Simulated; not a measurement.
Results of r²SCAN0 (PAW) for cubic Cu3N.

Input:

Input:
```yaml
crystal:
  lattice:
    - [3.807, 0.0, 0.0]
    - [0.0, 3.807, 0.0]
    - [0.0, 0.0, 3.807]
  atoms:
    - { symbol: Cu, position: [0.5, 0.0, 0.0] }
    - { symbol: Cu, position: [0.0, 0.5, 0.0] }
    - { symbol: Cu, position: [0.0, 0.0, 0.5] }
    - { symbol: N, position: [0.0, 0.0, 0.0] }
basis:
  ecutwfc: 520
  ecutrho_ratio: 4
  xc_grid: 3
kpoints:
  mp_grid: { grid: [6, 6, 6] }
hamiltonian:
  xc: r2scan0
  dispersion: none
  pseudopotentials: { kind: paw }
scf:
  occupations: { method: fermi_dirac, width: 0.01 }
  convergence: { dr2_threshold: 0.0000000004 }
output:
  forces: true
  stress: true
  eigenvalues: true
```

Problem. How many irreducible k-points, plane waves at Γ does the program set up, and what pressure does the run end with?

Solution. 20 irreducible k-points, 1503 plane waves at Γ; P = -0.95 GPa, so the cell is stretched and would shrink at this level.

Excerpt of the program's output:

```
WARN output.stress: scf.exx.energy_threshold = 1e-6 eV is looser than the 4e-8 eV advised for a stress under a hybrid functional (1e-8 eV for each atom of the …
Crystal: 4 atoms, lattice volume = 55.176 Å³
Basis set: ecut = 520 eV, 1503 PW (Γ), exchange–correlation on 90×90×90 points (27 copies of the dense FFT grid, shifted against one another)
Bands: 38, of which v1, the nominal top of the filled ones, is band 31 counted from 1 (30 counted from 0)
Symmetry: 48 space group operations
Space group: Pm-3m (ITA 221), of the structure as read, at distance tolerance 3.8e-5 Å
k-points: 20 of 216
Functional: x = r2scan, c = r2scan; τ floored in thin density (d = 2e-4 eV/Å³), warm-up for x = 0.75 r2scan + 0.25 exact, c = r2scan; τ floored in thin density (d = 2e-4 eV/Å³)
SCF iter   1: F=—  HF=-20277.636375 eV  |F-HF|=—  |Δ(HF+E_count)|=         —  Δρ=3.88e-2  dr2=5.00e-1  dr2_τ=9.41e-2
SCF iter   2: F=—  HF=-20277.749799 eV  |F-HF|=—  |Δ(HF+E_count)|=   1.13e-1  Δρ=4.66e-2  dr2=7.24e-1  dr2_τ=5.88e-3
  ...
Crystal: 4 atoms, lattice volume = 55.176 Å³
Initial density: handed on by an earlier stage of this run
Functional: x = 0.75 r2scan + 0.25 exact, c = r2scan; τ floored in thin density (d = 2e-4 eV/Å³)
Crystal: 4 atoms, lattice volume = 55.176 Å³
SCF 3 converged in 9 iterations: F = -20271.007491 eV  dr2 = 1.76e-11
Crystal: 4 atoms, lattice volume = 55.176 Å³
SCF iter   2: F=—  HF=-20271.007492 eV  |F-HF|=—  |Δ(HF+E_count)|=   3.25e-9  Δρ=1.33e-6  dr2=5.23e-10  dr2_τ=9.07e-11
SCF iter   3: F=—  HF=-20271.007492 eV  |F-HF|=—  |Δ(HF+E_count)|=  1.75e-10  Δρ=1.16e-6  dr2=4.27e-10  dr2_τ=8.98e-12
SCF 4 converged in 4 iterations: F = -20271.007492 eV  dr2 = 9.18e-12
Free energy (F): -20271.007492 eV
Internal energy: -20271.007492 eV  (E = F + TS)
E sigma→0 (E₀):  -20271.007492 eV
Fermi energy:    10.787409 eV
--- Forces (eV/Å), atoms counted from 1 ---
  atom   1  Cu    -0.00000000    -0.00000000     0.00000000
  atom   2  Cu     0.00000000     0.00000000     0.00000000
  atom   3  Cu     0.00000000     0.00000000     0.00000000
  atom   4  N     -0.00000000     0.00000000    -0.00000000
--- Stress (GPa, compression-positive) ---
       -0.951451       0.000000       0.000000
       -0.000000      -0.951451       0.000000
        0.000000       0.000000      -0.951451
  P = ⅓ Tr σ = -0.9515 GPa (-9.515 kbar)
```

The PAW data were made under PBE.

Note: cell and atoms aren't relaxed at this level (pressure -1.0 GPa).

The result took roughly 4 core-minutes.
